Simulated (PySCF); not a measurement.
Isomers of C8H10.

All values: PBE0/def2-SVPD (PySCF) at PBE0-D3(BJ)/def2-SVP geometries, gas phase, one conformer each. Core orbitals are frozen in the response; Δα² is half the sum of the squared differences of the principal polarisabilities. Dipoles and anisotropies that the point group forbids are given as zero.

**Question.** Rank by polarisability anisotropy Δα, lowest first.
A. `C[C@H]1[C@H]2C=C[C@@H]1C=C2`
B. `CC1=CC=CC(C)=C1` (m-xylene)
C. 1-methylspiro(2.4)hepta-4,6-diene (`C[C@H]1CC12C=CC=C2`)
D. `[CH2:1]=[C:2]1[CH2:3][CH:4]([C:5]#[C:6][CH3:7])[CH2:8]1` with C1–C2–C3–C4 158°, C2–C3–C4–C5 138°, C3–C4–C8–C2 -15°, C1–C2–C8–C4 -158°
E. `[CH2:1]=[CH:2]/[CH:3]=[CH:4]/[CH:5]=[CH:6]/[CH:7]=[CH2:8]` with C1–C2–C3–C4 180°, C3–C4–C5–C6 180°, C5–C6–C7–C8 180°
F. `[CH3:1][CH2:2][c:3]1[cH:4][cH:5][cH:6][cH:7][cH:8]1` with C1–C2–C3–C4 -89°

**Answer.** A (1.28 Å³), C (5.86 Å³), F (6.90 Å³), B (7.72 Å³), D (10.57 Å³), E (31.59 Å³).

**Question.** Rank by vertical ionisation energy (ΔSCF), lowest first.
A. `C[C@H]1CC12C=CC=C2` (1-methylspiro(2.4)hepta-4,6-diene)
B. `[CH3:1][CH2:2][c:3]1[cH:4][cH:5][cH:6][cH:7][cH:8]1` with C1–C2–C3–C4 -89° (ethylbenzene)
C. m-xylene, `Cc1cccc(C)c1`
D. `[CH2:1]=[CH:2]/[CH:3]=[CH:4]/[CH:5]=[CH:6]/[CH:7]=[CH2:8]` with C1–C2–C3–C4 180°, C3–C4–C5–C6 180°, C5–C6–C7–C8 180°
E. p-xylene, `Cc1ccc(C)cc1`

**Answer.** D (7.45 eV), A (7.99 eV), E (8.42 eV), C (8.55 eV), B (8.79 eV).

**Question.** Rank by mean static polarisability, highest first.
A. `C[C@H]1[C@H]2C=C[C@@H]1C=C2`
B. `[CH2:1]=[CH:2]/[CH:3]=[CH:4]/[CH:5]=[CH:6]/[CH:7]=[CH2:8]` with C1–C2–C3–C4 180°, C3–C4–C5–C6 180°, C5–C6–C7–C8 180°
C. `[CH3:1][CH2:2][c:3]1[cH:4][cH:5][cH:6][cH:7][cH:8]1` with C1–C2–C3–C4 -89°
D. `Cc1ccc(C)cc1` (p-xylene)
E. `[CH2:1]=[C:2]1[CH2:3][CH:4]([C:5]#[C:6][CH3:7])[CH2:8]1` with C1–C2–C3–C4 158°, C2–C3–C4–C5 138°, C3–C4–C8–C2 -15°, C1–C2–C8–C4 -158°
F. 1-methylspiro(2.4)hepta-4,6-diene (`C1C2(C[C@@H]2C)C=CC=1`)

**Answer.** B (21.23 Å³), E (14.47 Å³), D (14.02 Å³), C (13.78 Å³), F (13.51 Å³), A (12.49 Å³).

All values together:

| SMILES | μ (D) | HOMO (eV) | LUMO (eV) | α (Å³) | Δα (Å³) | ΔSCF removal energy (eV) |
| --- | --- | --- | --- | --- | --- | --- |
| C=C1CC(C#CC)C1 | 0.65 | -7.08 | 0.15 | 14.47 | 10.57 | – |
| C[C@H]1CC12C=CC=C2 | 1.30 | -6.13 | -0.62 | 13.51 | 5.86 | 7.99 |
| CCc1ccccc1 | 0.39 | -6.99 | -0.21 | 13.78 | 6.90 | 8.79 |
| C[C@H]1[C@H]2C=C[C@@H]1C=C2 | 0.17 | -6.47 | -0.39 | 12.49 | 1.28 | – |
| Cc1cccc(C)c1 | 0.37 | -6.79 | -0.16 | 13.97 | 7.72 | 8.55 |
| Cc1ccc(C)cc1 | 0.00 | -6.66 | -0.19 | 14.02 | 8.45 | 8.42 |
| Cc1ccccc1C | 0.68 | -6.78 | -0.07 | 13.85 | 7.57 | 8.56 |
| C=C/C=C/C=C/C=C | 0.00 | -5.92 | -1.85 | 21.23 | 31.59 | 7.45 |

Conformers: `[CH2:1]=[C:2]1[CH2:3][CH:4]([C:5]#[C:6][CH3:7])[CH2:8]1` with C1–C2–C3–C4 158°, C2–C3–C4–C5 138°, C3–C4–C8–C2 -15°, C1–C2–C8–C4 -158°; `[CH3:1][CH2:2][c:3]1[cH:4][cH:5][cH:6][cH:7][cH:8]1` with C1–C2–C3–C4 -89°; `[CH2:1]=[CH:2]/[CH:3]=[CH:4]/[CH:5]=[CH:6]/[CH:7]=[CH2:8]` with C1–C2–C3–C4 180°, C3–C4–C5–C6 180°, C5–C6–C7–C8 180°.

A dash marks a removal energy that wasn't run or isn't settled.

**Question.** By how much does the ΔSCF value exceed −ε(HOMO) over the species that have both?

**Answer.** By 1.53 to 1.86 eV, 1.75 eV on average, over 6 species.

Timing: 8 timed runs behind this (TDDFT PBE0/def2-SVPD; inputs of 18 atoms) took 62 s to 2.3 min of wall time each (median 93 s), on one thread of Arm Neoverse V1 (where recorded). Some hosts were shared with other jobs, which can slow a run.
